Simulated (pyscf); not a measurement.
F–GeH₂–F + HF → HF + F–GeH: [singlet] + HF, a multi-bond step (singlet surface; F–Ge, Ge–H, F–H broken, F–H, F–H formed). Structures and frequencies: ωB97X-D3(BJ)/def2-SVP in PySCF. Correlated levels are frozen-core, on RHF or UHF. ΔMP2 is the change of the MP2 total energy from the triple- to the quadruple-zeta basis. Energies in kcal/mol from the separated reactants.

Small-basis levels: PySCF, no dispersion term, spherical d functions. 

Q: In single points BP86/6-31G*+LANL2DZ puts the saddle at 21.9 kcal/mol and the reaction energy at +51.1 kcal/mol. Should these be trusted to within a few kcal/mol? Compare with CCSD(T)/def2-TZVPP + ΔMP2(QZVPP).

A: CCSD(T)/def2-TZVPP + ΔMP2(QZVPP) gives ΔE‡ = 41.6 kcal/mol and ΔE = +43.9 kcal/mol. BP86/6-31G*+LANL2DZ lies 19.7 kcal/mol under it in the barrier and 7.1 kcal/mol over it in the reaction energy, so on this step it does not hold to within 3.0 kcal/mol. CCSD(T)/def2-TZVPP + ΔMP2(QZVPP) has limits of its own. On the reactant side the descent ends in a complex (not fully relaxed), 6.5 kcal/mol under the separated species and 45.3 kcal/mol under the saddle at ωB97X-D3(BJ)/def2-TZVP. On the product side the descent ends in an adduct with a F–Ge contact, 16.6 kcal/mol under the separated species and 8.1 kcal/mol under the saddle at ωB97X-D3(BJ)/def2-TZVP. At CCSD(T) the saddle lies under the separated products, which points to a path from their complex (located at ωB97X-D3(BJ) alone), and parting the products costs more than the saddle. What is counted as broken (F–Ge) persists as a longer contact in the product adduct; parting that adduct is a step of its own. At ωB97X-D3(BJ)/def2-TZVP the barrier from the zero used here is 38.8 kcal/mol. The same reactants can also swap fluorine over a lower saddle, which gives back F–GeH₂–F + HF and so is no exit to other products (barrier +14.2 kcal/mol at ωB97M-D3(BJ)/def2-TZVP, against +36.5 kcal/mol here). One saddle was located; it need not be the lowest between these sides. The CCSD(T) − MP2 part came from the unnamed code, without density fitting, on the same reference. The frozen core leaves the outer d or s,p core shells of the metals and heavy elements correlated in the MP2 and CC values, and def2-TZVPP describes them poorly, which can shift differences by a few kcal/mol. In the def2 sets elements up to Kr have no core potential.
